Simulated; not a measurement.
The same path of FH₃Si (5 atoms, charge 0, multiplicity 1) was run twice with different band settings. Lost on the way: Si1–H3. Made: F2–H3.

Theory: RKS revPBE-D4/def2-SVP.

Relaxed end points:

```xyz
5
Properties=species:S:1:pos:R:3
Si 0.247 0.000 0.137
F 0.314 0.000 1.779
H 1.648 0.000 -0.403
H -0.483 1.232 -0.317
H -0.483 -1.232 -0.317
```

```xyz
5
Properties=species:S:1:pos:R:3
Si 0.041 0.000 -0.711
F 1.100 0.000 1.272
H 1.919 0.000 0.796
H -0.909 1.117 -0.239
H -0.909 -1.117 -0.239
```

Common settings: climbing image yes; spring 5.0 eV/Å²; optimiser quadratic models (default); start path through a guess of the saddle point; force threshold 0.03 eV/Å; iteration limit 60; end points relaxed.

| run | movable images |
| --- | --- |
| 1 | 7 |
| 2 | 3 |

(1) What does each run give, and how far can it be trusted?

## Answers

(1) Run 1: converged after 7 iterations, highest image 3.280 eV above the first end. A vibrational analysis at the climbing image gives one clearly imaginary mode, 917i cm⁻¹: a first-order saddle point.
Run 2: converged after 7 iterations, highest image 3.280 eV above the first end. Neighbouring images differ by up to 1.7 eV, so the band resolves the path poorly. Another band between the same ends (7 images) ends at a top of the same energy, where a vibrational analysis finds 1 clearly imaginary mode. So few images can step over the top or miss a turn of the path.
The orbitals stay closed-shell, which can raise the energy where a bond breaks towards radicals; this wasn't checked here.

Wall time of the runs: revPBE-D4/def2-SVP relaxation (2 runs, 5 atoms), 5 to 5.9 s each; revPBE-D4/def2-SVP vibrational analysis, 15 s; revPBE-D4/def2-SVP path search (2 runs, 5 atoms), 19 to 44 s each. They ran on one thread of Arm Neoverse V1. Launch command: `dft run input.yaml --threads 1 --pin off --max-ram 2048MiB --backend cpu --events-out ev --progress --plain --runs-dir out`. This isn't a like-for-like benchmark. The hosts were shared with other jobs. The program was a development build.
